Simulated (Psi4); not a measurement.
# CH4Mg (MgMeH) at wB97M-V/cc-pVTZ

Aim: the vertical ionisation energy of CH4Mg (MgMeH) at wB97M-V/cc-pVTZ, from 2 runs. 

Program for the calculation: Psi4 1.11.

## 1. The structure to begin with

The species is CH4Mg (6 atoms), meant as a singlet with charge 0. As SMILES, `[H][Mg][CH3]`. Geometry: a GFN2-xTB relaxation, a rough one for these elements and not checked as a minimum.

Bond lengths: Mg1–C2 2.104 Å, C2–H3 1.090 Å, C2–H4 1.091 Å, C2–H5 1.097 Å, Mg1–H6 1.684 Å. Angles: Mg1–C2–H3 118.0°, Mg1–C2–H4 114.7°, Mg1–C2–H5 103.1°, C2–Mg1–H6 143.9°, H3–C2–H4 106.8°, H3–C2–H5 106.8°, H4–C2–H5 106.6°.

## 2. A single-point energy at wB97M-V/cc-pVTZ

The input, job.dat:

```
memory 1600 MB

molecule {
  Mg
  C 1 r2
  H 2 r3 1 a3
  H 2 r4 3 a4 1 d4
  H 2 r5 3 a5 4 d5
  H 1 r6 2 a6 3 d6

  r2 = 2.104152
  r3 = 1.089513
  a3 = 117.98137
  r4 = 1.091319
  a4 = 106.81745
  d4 = 130.8429
  r5 = 1.097334
  a5 = 106.79462
  d5 = 113.78897
  r6 = 1.684166
  a6 = 143.85636
  d6 = -128.05404
  units angstrom
  symmetry c1
  no_reorient
  no_com
}

set {
  basis                cc-pVTZ
  reference            rks
  puream               true
  e_convergence        1e-09
  d_convergence        1e-08
  scf_type             pk
  dft_radial_points    99
  dft_spherical_points 590
}

result = energy("wb97m-v")
print_variables()
```

Started as:

```bash
$ psi4 job.dat job.out -n 1
```

job.out, cut to the lines that bear on the results:

```text
[...]
  Running in c1 symmetry.
[...]
  Nuclear repulsion =   39.819960835063839
[...]
  Multiplicity = 1
[...]
  Nalpha       = 11
  Nbeta        = 11
[...]
    Number of basis functions: 120
[...]
   @RKS iter   1:  -240.29210094228625   -5.52877e-01   5.57011e-03 DIIS/ADIIS
[...]
   @RKS iter  10:  -240.52681857212005   -4.84022e-11   8.01804e-09 DIIS
[...]
    Orbital Energies [Eh]
    ---------------------
    Doubly Occupied:
       1A    -47.071411     2A    -10.289465     3A     -3.248364
       4A     -1.960703     5A     -1.960205     6A     -1.952020
       7A     -0.761871     8A     -0.465321     9A     -0.464082
      10A     -0.383403    11A     -0.323761
[...]
  @RKS Final Energy:  -240.52681857212005
   => Energetics <=
    Nuclear Repulsion Energy =             39.8199608350638385
    One-Electron Energy =                -412.2619575018618434
    Two-Electron Energy =                 148.9398760830817992
    DFT Exchange-Correlation Energy =     -17.1169399867098271
    Empirical Dispersion Energy =           0.0000000000000000
    VV10 Nonlocal Energy =                  0.0922419983059793
    Total Energy =                       -240.5268185721200496
[...]
 Multipole Moments:
 ------------------------------------------------------------------------------------
     Multipole            Electronic (a.u.)      Nuclear  (a.u.)        Total (a.u.)
 ------------------------------------------------------------------------------------
 L = 1.  Multiply by 2.5417464519 to convert [e a0] to [Debye]
 Dipole X            :         -1.4562542            0.7930692           -0.6631850
 Dipole Y            :         -1.1435580            0.6241629           -0.5193951
 Dipole Z            :         -2.9732436            2.8221214           -0.1511222
 Magnitude           :                                                    0.8558175
[...]
```

Wall time 97 s (1 thread of Intel Xeon Platinum 8488C (Sapphire Rapids), shared host); peak memory 1.3 GiB.

## 3. The doublet cation

The input, calc.in:

```
memory 1600 MB

molecule mol {
  1 2
  Mg     0.39294965     0.63806603    -2.52344578
  C      0.09185959     0.14932616     1.41117188
  H     -0.61463342     1.72717188     2.52932283
  H      1.81657483    -0.50861979     2.33069372
  H     -1.29635212    -1.38070950     1.58984549
  H     -0.39039852    -0.62521589    -5.33760703
  units au
  symmetry c1
}

set basis cc-pVTZ
set reference uks
set puream true
set e_convergence 1e-09
set d_convergence 1e-08
set scf_type pk
set dft_radial_points 99
set dft_spherical_points 590
set maxiter 200

e_tot, wfn = energy("wb97m-v", return_wfn=True)
print_variables()
```

Started as:

```bash
$ psi4 -i calc.in -o calc.out -n 1
```

calc.out, cut to the lines that bear on the results:

```text
[...]
  Running in c1 symmetry.
[...]
  Nuclear repulsion =   39.819958610248548
[...]
  Multiplicity = 2
[...]
  Nalpha       = 11
  Nbeta        = 10
[...]
    Number of basis functions: 120
[...]
   @UKS iter   1:  -239.91825901166953   -1.79035e-01   5.42829e-03 DIIS/ADIIS
[...]
   @UKS iter  14:  -240.19518403156019   -2.39595e-11   8.98501e-09 DIIS
[...]
   @S^2 Observed:                7.750765781E-01
[...]
    Orbital Energies [Eh]
    ---------------------
    Alpha Occupied:
       1A    -47.348269     2A    -10.585839     3A     -3.519584
       4A     -2.229880     5A     -2.229752     6A     -2.228044
       7A     -1.042490     8A     -0.733542     9A     -0.732288
      10A     -0.662259    11A     -0.611887
    Alpha Virtual:
      12A     -0.196394    13A     -0.157525    14A     -0.129186
      15A     -0.072235    16A     -0.057016    17A     -0.038075
      18A     -0.033528    19A      0.001129    20A      0.012644
      21A      0.017875    22A      0.041494    23A      0.065191
      24A      0.068272    25A      0.079056    26A      0.164551
[...]
  @UKS Final Energy:  -240.19518403156019
   => Energetics <=
    Nuclear Repulsion Energy =             39.8199586102485483
    One-Electron Energy =                -406.3460776728928749
    Two-Electron Energy =                 143.2283653119899896
    DFT Exchange-Correlation Energy =     -16.9867072827938799
    Empirical Dispersion Energy =           0.0000000000000000
    VV10 Nonlocal Energy =                  0.0892770018880270
    Total Energy =                       -240.1951840315601885
[...]
 Multipole Moments:
 ------------------------------------------------------------------------------------
     Multipole            Electronic (a.u.)      Nuclear  (a.u.)        Total (a.u.)
 ------------------------------------------------------------------------------------
 L = 1.  Multiply by 2.5417464519 to convert [e a0] to [Debye]
 Dipole X            :          1.0142309           -0.7372454            0.2769855
 Dipole Y            :          1.6441971           -1.1972932            0.4469040
 Dipole Z            :         -2.6634896            2.6468600           -0.0166296
 Magnitude           :                                                    0.5260424
[...]
```

Wall time 3.6 min (1 thread of Intel Xeon Platinum 8488C (Sapphire Rapids), shared host); peak memory 1.3 GiB.

## 4. Summary of results

At wB97M-V/cc-pVTZ:

| quantity | value |
| --- | --- |
| singlet CH4Mg: total energy | -240.52682 Eh |
| singlet CH4Mg: dipole moment | 2.18 D |
| singlet CH4Mg: HOMO energy | -8.81 eV |
| singlet CH4Mg: LUMO energy | -0.02 eV |
| singlet CH4Mg: HOMO–LUMO gap | 8.79 eV |
| doublet cation: total energy | -240.19518 Eh |
| doublet cation: HOMO energy (highest over α and β) | -15.70 eV |
| doublet cation: LUMO energy (lowest over α and β) | -9.24 eV |
| doublet cation: ⟨S²⟩ | 0.775 |
| vertical ionisation energy (to the doublet cation) | 9.024 eV |

The vertical ionisation energy comes to 9.02 eV (208 kcal/mol). The negative HOMO energy of the first species, 8.81 eV, lies 0.21 eV below that difference.
